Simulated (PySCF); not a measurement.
# AlH (SMILES [AlH]): SVWN5/def2-TZVPPD

Aim: the vertical ionisation energy of AlH at SVWN5/def2-TZVPPD, from 2 runs. Input form: a Python script.

The calculation is run with PySCF 2.14.0.

5 further runs of the same task are left out: 1 that didn't finish, 4 set aside as unsound or not needed. Runs told in other sessions of the task aren't counted.

## 1. The structure to begin with

AlH has 2 atoms, charge 0, and is taken as a singlet. SMILES: `[AlH]`. Geometry: a GFN2-xTB relaxation, a rough one for these elements and not checked as a minimum.

Bond lengths: Al1–H2 1.613 Å.

## 2. A single-point energy at SVWN5/def2-TZVPPD

Contents of input.py:

```python
from pyscf import gto, dft

mol = gto.M(
    atom='Al 0.000000 0.000000 0.000000; H 0.000000 0.000000 1.613470',
    basis='def2-tzvppd',
    max_memory=1860,
    verbose=3,
    charge=0,
    spin=0,
)

myscf = dft.RKS(mol)
myscf.xc = 'svwn'
myscf.conv_tol = 1e-10
myscf.grids.level = 5
myscf.kernel()
if not myscf.converged:
    myscf = myscf.newton().run(myscf.mo_coeff, myscf.mo_occ)

e_tot = myscf.e_tot
print('Final energy', e_tot)
```

Command:

```console
$ OMP_NUM_THREADS=1 python input.py
```

The log of the run:

```text
converged SCF energy = -241.912790262765
Final energy -241.9127902627651
```

Wall time 1.6 s (1 thread of Arm Neoverse V2, shared host); peak memory 0.19 GiB.

## 3. The doublet cation at the same level

Contents of input.py:

```python
from pyscf import gto, dft

mol = gto.Mole()
mol.atom = '''
Al     0.000000     0.000000     0.000000
H      0.000000     0.000000     3.049016
'''
mol.spin = 1
mol.verbose = 4
mol.charge = 1
mol.max_memory = 1860
mol.unit = 'bohr'
mol.basis = 'def2-tzvppd'
mol.build()

ks = dft.UKS(mol)
ks.xc = 'svwn'
ks.grids.level = 5
ks.conv_tol = 1e-10
ks.kernel()
if not ks.converged:
    ks = ks.newton().run(ks.mo_coeff, ks.mo_occ)

energy = ks.e_tot
print(f'total energy: {energy:.8f} hartree')
```

Command:

```console
$ OMP_NUM_THREADS=1 python input.py
```

The log of the run:

```text
PySCF version 2.14.0

[INPUT] num. atoms = 2
[INPUT] num. electrons = 13
[INPUT] charge = 1
[INPUT] spin (= nelec alpha-beta = 2S) = 1
[INPUT] symmetry False subgroup None
[INPUT] Mole.unit = bohr
[INPUT] Symbol           X                Y                Z      unit          X                Y                Z       unit  Magmom
[INPUT]  1 Al     0.000000000000   0.000000000000   0.000000000000 AA    0.000000000000   0.000000000000   0.000000000000 Bohr   0.0
[INPUT]  2 H      0.000000000000   0.000000000000   1.613469782930 AA    0.000000000000   0.000000000000   3.049016000000 Bohr   0.0

nuclear repulsion = 4.2636706399704
number of shells = 23
number of NR pGTOs = 88
number of NR cGTOs = 65
basis = def2-tzvppd
ecp = {}

[... 73 lines left out ...]
converged SCF energy = -241.610999337006  <S^2> = 0.75285505  2S+1 = 2.002853
total energy: -241.61099934 hartree
```

Wall time 2.6 s (1 thread of Arm Neoverse V2, shared host); peak memory 0.19 GiB.

## 4. What came out

At SVWN5/def2-TZVPPD:

```
                                          quantity          value
                         singlet AlH: total energy  -241.91279 Eh
                        singlet AlH: dipole moment         0.03 D
                          singlet AlH: HOMO energy       -4.90 eV
                          singlet AlH: LUMO energy       -2.66 eV
                        singlet AlH: HOMO–LUMO gap        2.24 eV
                      doublet cation: total energy  -241.61100 Eh
doublet cation: HOMO energy (highest over α and β)      -12.94 eV
 doublet cation: LUMO energy (lowest over α and β)      -11.56 eV
                              doublet cation: ⟨S²⟩          0.753
vertical ionisation energy (to the doublet cation)       8.212 eV
```

**Reading.** The vertical ionisation energy comes to 8.21 eV (792 kJ/mol). −ε(HOMO) before ionisation, 4.90 eV, is 3.31 eV below this ionisation energy.
